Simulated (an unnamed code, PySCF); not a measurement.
Gas-phase reaction in SMILES: Br[Si](Br)(Br)Br [tetrabromosilane] + 4 [H][H] (H2) → 4 Br (HBr) + [SiH4] (SiH4)
Each molecule is optimised on its own at B3LYP-D3(BJ)/def2-TZVP (unnamed code). Frequencies are from the unnamed code or PySCF.

Property: energy of full hydrogenation (enthalpy at 298 K, with B3LYP-D3(BJ) rigid-rotor harmonic-oscillator terms), in kcal/mol. Valence correlation only, unless marked. Spin-orbit coupling is left out. Frozen are the shells of the preceding noble gas and the d and f shells that filled before the atom's block. No relativistic terms. CBS(X,Y): correlation extrapolated as X^-3; Hartree-Fock from the larger set. The bracket is a focal-point correction in the basis named.

From measured enthalpies of formation at 298 K: 73.2 kcal/mol (Br[Si](Br)(Br)Br -99.3, CRC Handbook; [H][H] (H2) 0.0, ATcT 1.112; Br (HBr) -8.6, ATcT 1.112; [SiH4] (SiH4) 8.2, G2/97 table). It holds spin-orbit effects, which the calculations lack, and core correlation, which the frozen-core levels lack. This is an older compilation, not checked against later work.

```csv
level,program,energy of full hydrogenation (kcal/mol),error against measurement
PBE/def2-TZVPD,unnamed code,65.5,-7.7
PBE-D3(BJ)/def2-TZVPD,unnamed code + dftd3,70.0,-3.2
BHLYP-D4/def2-TZVPD,unnamed code + dftd4,67.1,-6.1
HSE06-D3(BJ)/def2-TZVPD,unnamed code + dftd3,69.6,-3.6
HSE06-D4/def2-TZVPD,unnamed code + dftd4,69.8,-3.4
HSE06/def2-TZVPD,unnamed code,64.6,-8.6
LC-wPBE-D3(BJ)/def2-TZVPD,unnamed code + dftd3,67.2,-6.0
LC-wPBE-D4/def2-TZVPD,unnamed code + dftd4,68.1,-5.1
B2PLYP-D3(BJ)/def2-TZVPD,unnamed code + dftd3,71.0,-2.2
MP2/STO-3G,unnamed code,76.8,3.6
MP2/def2-QZVPP,unnamed code,77.3,4.1
RI-MP2/def2-TZVPP,unnamed code,73.8,0.6
SCS-MP2/STO-3G,unnamed code,72.9,-0.3
CCSD/STO-3G,unnamed code,71.2,-2.0
CCSD/def2-SVP,unnamed code,45.6,-27.6
CCSD/def2-TZVPPD,unnamed code,58.2,-15.0
CCSD/def2-QZVPP,unnamed code,62.2,-11.0
CCSD(T)/STO-3G,unnamed code,72.1,-1.1
"RI-MP2/CBS(def2-TZVPP,def2-QZVPP)+[CCSD(T)-MP2]/def2-QZVPP",unnamed code,69.7,-3.5
"CCSD(T)/CBS(def2-TZVPP,def2-QZVPP)",unnamed code,70.4,-2.8
"CCSD(T)/CBS(def2-TZVPPD,def2-QZVPPD)",unnamed code,69.5,-3.7
```
